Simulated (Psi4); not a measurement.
# SiH2Cl− (SMILES [SiH2-]Cl) at MP2/cc-pCVDZ (density fitting, density fitting for correlation, sweep point 2)

Aim: the vertical ionisation energy of SiH2Cl− at MP2/cc-pCVDZ (density fitting, density fitting for correlation, sweep point 2), from 2 runs. 

The results are computed with Psi4 1.11.

## 1. The molecule

SiH2Cl− has 4 atoms, charge -1, and is taken as a singlet. As SMILES, `[SiH2-]Cl`. The coordinates come from a GFN2-xTB relaxation.

Bond lengths: Si1–Cl2 2.290 Å, Si1–H3 1.492 Å, Si1–H4 1.493 Å. Angles: Cl2–Si1–H3 95.2°, Cl2–Si1–H4 94.9°, H3–Si1–H4 98.8°.

## 2. A single-point energy at MP2/cc-pCVDZ (density fitting, density fitting for correlation, sweep point 2)

File clh2si.dat:

```
memory 1600 MB

molecule system {
  -1 1
  Si    -0.487890     0.431230     0.253920
  Cl     1.672110    -0.122480     0.774530
  H     -0.971070    -0.977580     0.165380
  H     -0.213160     0.668840    -1.193830
  symmetry c1
}

set globals {
  basis cc-pCVDZ
  reference rhf
  puream true
  scf_type df
  num_frozen_docc 2
}

energy_value = energy("mp2")
print_variables()
```

On the command line:

```console
$ psi4 -n 1 clh2si.dat clh2si.out
```

clh2si.out:

```text
[...]
  Running in c1 symmetry.
[...]
  Nuclear repulsion =   71.497305364403658
[...]
  Multiplicity = 1
[...]
  Nalpha       = 17
  Nbeta        = 17
[...]
    Number of basis functions: 64
[...]
   @DF-RHF iter   1:  -749.59712219996061   -6.37909e-01   4.14559e-03 ADIIS/DIIS
[...]
   @DF-RHF iter  11:  -749.62838349253286   -1.71667e-11   7.96932e-09 DIIS
[...]
    Orbital Energies [Eh]
    ---------------------
    Doubly Occupied:
       1A   -104.582201     2A    -68.563020     3A    -10.307528
       4A     -7.774279     5A     -7.772895     6A     -7.772788
       7A     -5.907101     8A     -4.011371     9A     -4.010799
      10A     -4.009682    11A     -0.835222    12A     -0.466253
      13A     -0.276049    14A     -0.264961    15A     -0.235210
      16A     -0.211702    17A     -0.080836
[...]
  @DF-RHF Final Energy:  -749.62838349253286
   => Energetics <=
    Nuclear Repulsion Energy =             71.4973053644036582
    One-Electron Energy =               -1188.0875868316848027
    Two-Electron Energy =                 366.9618979747481262
    Total Energy =                       -749.6283834925329757
[...]
 Multipole Moments:
 ------------------------------------------------------------------------------------
     Multipole            Electronic (a.u.)      Nuclear  (a.u.)        Total (a.u.)
 ------------------------------------------------------------------------------------
 L = 1.  Multiply by 2.5417464519 to convert [e a0] to [Debye]
 Dipole X            :          3.8311337           -3.3105746            0.5205592
 Dipole Y            :          0.0641943           -0.2807578           -0.2165635
 Dipole Z            :          2.1954526           -2.1684265            0.0270261
 Magnitude           :                                                    0.5644572
[...]
```

Run time: 2.8 s. Hardware: 1 thread of Intel Xeon Platinum 8375C at 2.90GHz (Ice Lake), shared host; peak memory 0.26 GiB.

## 3. Doublet neutral SiH2Cl at the same level

File input.dat:

```
memory 1.6 GB

molecule {
  0 2
  Si    -0.487890     0.431230     0.253920
  Cl     1.672110    -0.122480     0.774530
  H     -0.971070    -0.977580     0.165380
  H     -0.213160     0.668840    -1.193830
  symmetry c1
}

set {
  reference uhf
  puream true
  scf_type df
  num_frozen_docc 2
  maxiter 150
}

e_tot, wfn = energy("mp2/cc-pCVDZ", return_wfn=True)
```

On the command line:

```console
$ psi4 -n 1 input.dat output.dat
```

output.dat:

```text
[...]
  Running in c1 symmetry.
[...]
  Nuclear repulsion =   71.497305364403658
[...]
  Multiplicity = 2
[...]
  Nalpha       = 17
  Nbeta        = 16
[...]
    Number of basis functions: 64
[...]
   @DF-UHF iter   1:  -749.54779333581200   -5.88580e-01   3.89447e-03 ADIIS/DIIS
[...]
   @DF-UHF iter  14:  -749.58083712645134   -6.36646e-12   9.01330e-09 DIIS
[...]
   @S^2 Observed:                7.545344454E-01
[...]
    Orbital Energies [Eh]
    ---------------------
    Alpha Occupied:
       1A   -104.803064     2A    -68.865974     3A    -10.527170
       4A     -7.994874     5A     -7.992233     6A     -7.991758
       7A     -6.208539     8A     -4.319114     9A     -4.310621
      10A     -4.309958    11A     -1.051108    12A     -0.737017
      13A     -0.519137    14A     -0.492551    15A     -0.456772
      16A     -0.427611    17A     -0.397285
    Alpha Virtual:
      18A      0.072190    19A      0.121705    20A      0.195694
      21A      0.391722    22A      0.394667    23A      0.407340
      24A      0.432212    25A      0.465336    26A      0.472304
[...]
  @DF-UHF Final Energy:  -749.58083712645134
   => Energetics <=
    Nuclear Repulsion Energy =             71.4973053644036582
    One-Electron Energy =               -1179.9220268917479189
    Two-Electron Energy =                 358.8438844008928754
    Total Energy =                       -749.5808371264513426
  UHF NO Occupations:
  HONO-2 :   15  A 1.9997124
  HONO-1 :   16  A 1.9983500
[...]
 Multipole Moments:
 ------------------------------------------------------------------------------------
     Multipole            Electronic (a.u.)      Nuclear  (a.u.)        Total (a.u.)
 ------------------------------------------------------------------------------------
 L = 1.  Multiply by 2.5417464519 to convert [e a0] to [Debye]
 Dipole X            :          1.9717316           -3.3105746           -1.3388430
 Dipole Y            :          0.7769495           -0.2807578            0.4961917
 Dipole Z            :          2.0326049           -2.1684265           -0.1358216
 Magnitude           :                                                    1.4342783
[...]
```

Wall time 2.9 s (1 thread of Intel Xeon Platinum 8375C at 2.90GHz (Ice Lake), shared host); peak memory 0.26 GiB.

## 4. Summary of results

At MP2/cc-pCVDZ (density fitting, density fitting for correlation, sweep point 2), 2 core orbitals frozen:

| quantity | value |
| --- | --- |
| singlet SiH2Cl−: total energy | -750.26972 Eh |
| singlet SiH2Cl−: HOMO energy (Hartree–Fock orbitals) | -2.20 eV |
| singlet SiH2Cl−: LUMO energy (Hartree–Fock orbitals) | 8.59 eV |
| singlet SiH2Cl−: HOMO–LUMO gap (to an unbound level, set by the basis) | 10.79 eV |
| singlet SiH2Cl−: correlation energy (2 core orbitals frozen) | -641.3 mEh |
| doublet neutral SiH2Cl: total energy | -750.20089 Eh |
| doublet neutral SiH2Cl: HOMO energy (Hartree–Fock orbitals) (highest over α and β) | -10.81 eV |
| doublet neutral SiH2Cl: LUMO energy (Hartree–Fock orbitals) (lowest over α and β) | -0.45 eV |
| doublet neutral SiH2Cl: correlation energy (2 core orbitals frozen) | -620.1 mEh |
| doublet neutral SiH2Cl: ⟨S²⟩ of the reference determinant | 0.755 |
| vertical ionisation energy (to the doublet neutral) | 1.873 eV |

What this shows: The vertical ionisation energy comes to 1.87 eV (43 kcal/mol).
